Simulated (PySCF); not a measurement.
**MgH (SMILES [MgH]): U-revPBE/cc-pVTZ**

Aim: the energy change on altering one bond length of MgH at U-revPBE/cc-pVTZ, from 2 runs. The job is set up through a Python script.

The calculation is run with PySCF 2.14.0.

2 further runs of the same task are left out: 2 set aside as unsound or not needed.

### 1 Starting point

MgH: 2 atoms, total charge 0, spin state doublet. As SMILES, `[MgH]`. The coordinates come from a PBE0-D4/def2-TZVP relaxation.

Bond lengths: Mg1–H2 1.743 Å.

### 2 A single-point energy at U-revPBE/cc-pVTZ

run.py reads:

```python
from pyscf import gto, dft

mol = gto.M(
    atom='Mg -0.742670 0.243830 -0.385720; H 0.742670 -0.243830 0.385720',
    charge=0,
    spin=1,
    basis='cc-pvtz',
    verbose=3,
    max_memory=1860,
)

mf = dft.UKS(mol)
mf.xc = 'revpbe'
mf.conv_tol = 1e-10
mf.grids.level = 5
mf.kernel()
if not mf.converged:
    mf = mf.newton().run(mf.mo_coeff, mf.mo_occ)

etot = mf.e_tot
print('E(%s) = %.9f' % ('REVPBE', etot))
```

Started as:

```console
$ OMP_NUM_THREADS=1 python run.py
```

Log:

```text
WARN: HOMO -0.128410259294778 >= LUMO -0.128410259294776

converged SCF energy = -200.585794916884  <S^2> = 0.75279597  2S+1 = 2.002794
E(REVPBE) = -200.585794917
```

Run time: 2.5 s. Hardware: 1 thread of Arm Neoverse V2, shared host; peak memory 0.25 GiB.

### 3 The distorted shape, same level

geometry.xyz reads:

```xyz
2
HMg
Mg    -0.965455     0.316974    -0.501428
H      0.742670    -0.243830     0.385720
```

job.py reads:

```python
from pyscf import gto, dft

mol = gto.Mole()
mol.atom = 'geometry.xyz'
mol.max_memory = 1860
mol.basis = 'cc-pvtz'
mol.charge = 0
mol.verbose = 3
mol.spin = 1
mol.build()

calc0 = dft.UKS(mol, xc='revpbe')
calc0.grids.level = 5
calc0.conv_tol = 1e-10
calc0.kernel()
if not calc0.converged:
    calc0 = calc0.newton().run(calc0.mo_coeff, calc0.mo_occ)

e_tot = calc0.e_tot
print('E(%s) = %.9f' % ('REVPBE', e_tot))
```

Started as:

```console
$ OMP_NUM_THREADS=1 python job.py
```

Log:

```text
WARN: HOMO -0.134184885335179 >= LUMO -0.134184885335178

converged SCF energy = -200.580261184784  <S^2> = 0.75617414  2S+1 = 2.0061646
E(REVPBE) = -200.580261185
```

It took 2.8 s on 1 thread of Arm Neoverse V2, shared host; peak memory 0.25 GiB.

### 4 Outcome

At U-revPBE/cc-pVTZ:

| quantity | value |
| --- | --- |
| first shape: total energy | -200.58579 Eh |
| first shape: dipole moment | 1.12 D |
| first shape: HOMO energy (highest over α and β) | -4.10 eV |
| first shape: LUMO energy (lowest over α and β) | -2.75 eV |
| first shape: ⟨S²⟩ | 0.753 |
| distorted shape: total energy | -200.58026 Eh |
| distorted shape: dipole moment | 1.72 D |
| distorted shape: HOMO energy (highest over α and β) | -4.31 eV |
| distorted shape: LUMO energy (lowest over α and β) | -3.01 eV |
| distorted shape: ⟨S²⟩ | 0.756 |
| energy change with the Mg1–H2 bond stretched from 1.743 to 2.005 Å | 0.151 eV |

In words: With the Mg1–H2 bond stretched from 1.743 to 2.005 Å the energy rises by 0.15 eV (14.5 kJ/mol). The first shape isn't relaxed at this level, so the change isn't measured from a minimum.
